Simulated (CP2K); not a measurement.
# BHF2 (SMILES FBF) at AM1

Aim: the vertical ionisation energy of BHF2 at AM1, from 2 runs. 

Program for the calculation: CP2K 2026.2.

3 further runs of the same task are left out: 1 that didn't finish, 2 set aside as unsound or not needed.

### 1 Starting point

BHF2: 4 atoms, total charge 0, spin state singlet. As SMILES, `FBF`. Geometry: relaxed at PBE0-D4/def2-TZVP.

Bond lengths: F1–B2 1.313 Å, B2–F3 1.313 Å, B2–H4 1.191 Å. Angles: F1–B2–F3 118.1°, F1–B2–H4 121.0°, F3–B2–H4 121.0°.

### 2 The energy at AM1

Contents of calc.inp:

```
&GLOBAL
  PROJECT_NAME calc
  RUN_TYPE ENERGY
  PRINT_LEVEL MEDIUM
&END GLOBAL

&FORCE_EVAL
  METHOD Quickstep
  &DFT
    CHARGE 0
    MULTIPLICITY 1
    ! Quickstep
    &QS
      METHOD AM1
      EPS_DEFAULT 1.0E-10
      &SE
        &COULOMB
          CUTOFF [angstrom] 50
          RC_RANGE [angstrom] 0
        &END COULOMB
        &EXCHANGE
          CUTOFF [angstrom] 50
          RC_RANGE [angstrom] 0
        &END EXCHANGE
      &END SE
    &END QS
    ! isolated system
    &POISSON
      PERIODIC NONE
      POISSON_SOLVER ANALYTIC
    &END POISSON
    &SCF
      SCF_GUESS ATOMIC
      EPS_SCF 1.0E-07
      MAX_SCF 40
      &OT ON
        MINIMIZER CG
        PRECONDITIONER FULL_SINGLE_INVERSE
      &END OT
      &OUTER_SCF
        EPS_SCF 1.0E-07
        MAX_SCF 8
      &END OUTER_SCF
    &END SCF
    &PRINT
      &MOMENTS
        PERIODIC F
        REFERENCE COM
        MAX_MOMENT 1
      &END MOMENTS
      &MO_CUBES
        NLUMO 3
        NHOMO -1
        WRITE_CUBE F
      &END MO_CUBES
      &HIRSHFELD OFF
      &END HIRSHFELD
    &END PRINT
  &END DFT
  &SUBSYS
    &CELL
      ABC [angstrom] 10.2 9.5 9.2
      PERIODIC NONE
    &END CELL
    &COORD
      UNIT bohr
      F      2.1813109     0.8634159    -0.6838919
      B     -0.0035905    -0.0585815     0.0476211
      F     -2.0700060     0.9990982    -0.8294008
      H     -0.1077144    -1.8039326     1.4656716
    &END COORD
    &TOPOLOGY
      &CENTER_COORDINATES
      &END CENTER_COORDINATES
    &END TOPOLOGY
  &END SUBSYS
&END FORCE_EVAL
```

Command:

```bash
$ OMP_NUM_THREADS=1 cp2k.psmp -i calc.inp -o calc.out
```

Standard output, cut to the lines that bear on the results:

```text
CP2K| version string:                                       CP2K version 2026.2
[...]
 GLOBAL| Method name                                                        CP2K
[...]
 GLOBAL| Run type                                                         ENERGY
[...]
                             - Atoms:                                          4
[...]
                             - Spherical basis functions:                     13
[...]
 Number of electrons:                                                         18
[...]
     1 OT CG       0.80E-01    0.0     0.58975319       -36.2042879376 -3.62E+01
[...]
     3 OT CG       0.50E+00    0.0     0.00000004       -38.8569828887 -3.41E-13
  *** SCF run converged in     3 steps ***
  Core-core repulsion energy [eV]:                            778.14745655788704
  Core Hamiltonian energy [eV]:                             -1762.70420278748020
  Two-electron integral energy [eV]:                         -145.59106132502717
  Electronic energy [eV]:                                   -1835.49973344999376
  Total energy [eV]:                                        -1057.35227689210683
  Atomic reference energy [eV]:                              1049.47701858749247
  Heat of formation [kcal/mol]:                              -181.60778521087178
[...]
 SE_DIPOLE| Moment [Debye]          0.04759077       0.78725699      -0.63967676
 SE_DIPOLE| Derivative [a.u.]       0.00000000       0.00000000       0.00000000
 *** WARNING in qs_scf_post_se.F:140 :: Printing of MO cube files not ***
 *** implemented for Semi-Empirical method.                           ***
 ENERGY| Total FORCE_EVAL ( QS ) energy [hartree]            -38.856982888701893
[...]
```

It took 0.66 s on 1 thread of Arm Neoverse V1, shared host.

### 3 The doublet cation, same level

Contents of gas.inp:

```
&GLOBAL
  PROJECT gas
  RUN_TYPE ENERGY
  PRINT_LEVEL MEDIUM
&END GLOBAL

&FORCE_EVAL
  METHOD Quickstep
  &DFT
    CHARGE 1
    MULTIPLICITY 2
    UNRESTRICTED_KOHN_SHAM T
    &QS
      METHOD AM1
      EPS_DEFAULT 1.0E-10
      &SE
        &COULOMB
          CUTOFF [angstrom] 50
          RC_RANGE [angstrom] 0
        &END COULOMB
        &EXCHANGE
          CUTOFF [angstrom] 50
          RC_RANGE [angstrom] 0
        &END EXCHANGE
      &END SE
    &END QS
    &POISSON
      PERIODIC NONE
      POISSON_SOLVER ANALYTIC
    &END POISSON
    &SCF
      SCF_GUESS ATOMIC
      EPS_SCF 1.0E-07
      MAX_SCF 40
      &OT
        MINIMIZER CG
        PRECONDITIONER FULL_SINGLE_INVERSE
      &END OT
      &OUTER_SCF
        EPS_SCF 1.0E-07
        MAX_SCF 8
      &END OUTER_SCF
    &END SCF
    &PRINT
      &MOMENTS
        PERIODIC F
        REFERENCE COM
        MAX_MOMENT 1
      &END MOMENTS
      &MO_CUBES
        NLUMO 3
        NHOMO -1
        WRITE_CUBE F
      &END MO_CUBES
      &HIRSHFELD OFF
      &END HIRSHFELD
    &END PRINT
  &END DFT
  &SUBSYS
    &CELL
      ABC 10.2 9.5 9.2
      PERIODIC NONE
    &END CELL
    &COORD
      UNIT bohr
      F      2.1813109     0.8634159    -0.6838919
      B     -0.0035905    -0.0585815     0.0476211
      F     -2.0700060     0.9990982    -0.8294008
      H     -0.1077144    -1.8039326     1.4656716
    &END COORD
    &TOPOLOGY
      &CENTER_COORDINATES
      &END CENTER_COORDINATES
    &END TOPOLOGY
  &END SUBSYS
&END FORCE_EVAL
```

Command:

```bash
$ OMP_NUM_THREADS=1 cp2k.psmp -i gas.inp > gas.out 2>&1
```

Standard output, cut to the lines that bear on the results:

```text
CP2K| version string:                                       CP2K version 2026.2
[...]
 GLOBAL| Method name                                                        CP2K
[...]
 GLOBAL| Run type                                                         ENERGY
[...]
                             - Atoms:                                          4
[...]
                             - Spherical basis functions:                     13
[...]
 Number of electrons:                                                          9
[...]
     1 OT CG       0.80E-01    0.0     0.33270476       -35.7341056606 -3.57E+01
[...]
    17 OT CG       0.45E+00    0.0     0.00000006       -38.4016833226 -7.18E-13
  *** SCF run converged in    17 steps ***
  Core-core repulsion energy [eV]:                            778.14745655788704
  Core Hamiltonian energy [eV]:                             -1700.59251453771890
  Two-electron integral energy [eV]:                         -245.03577529704987
  Electronic energy [eV]:                                   -1823.11040218624407
  Total energy [eV]:                                        -1044.96294562835692
  Atomic reference energy [eV]:                              1049.47701858749247
  Heat of formation [kcal/mol]:                               104.09700363841499
[...]
 SE_DIPOLE| Moment [Debye]          0.17081155       2.86210111      -2.32547790
 SE_DIPOLE| Derivative [a.u.]       0.00000000       0.00000000       0.00000000
 *** WARNING in qs_scf_post_se.F:140 :: Printing of MO cube files not ***
 *** implemented for Semi-Empirical method.                           ***
 ENERGY| Total FORCE_EVAL ( QS ) energy [hartree]            -38.401683322569575
[...]
```

It took 1.2 s on 1 thread of Arm Neoverse V1, shared host.

### 4 Summary of results

Level: AM1.

| quantity | value |
| --- | --- |
| singlet BHF2: total energy | -38.85698 Eh |
| singlet BHF2: dipole moment | 1.02 D |
| singlet BHF2: heat of formation | -181.6 kcal/mol |
| doublet cation: total energy | -38.40168 Eh |
| doublet cation: heat of formation | 104.1 kcal/mol |
| vertical ionisation energy (to the doublet cation) | 12.389 eV |

What this shows: Removing an electron at fixed nuclei costs 12.39 eV (1195 kJ/mol).
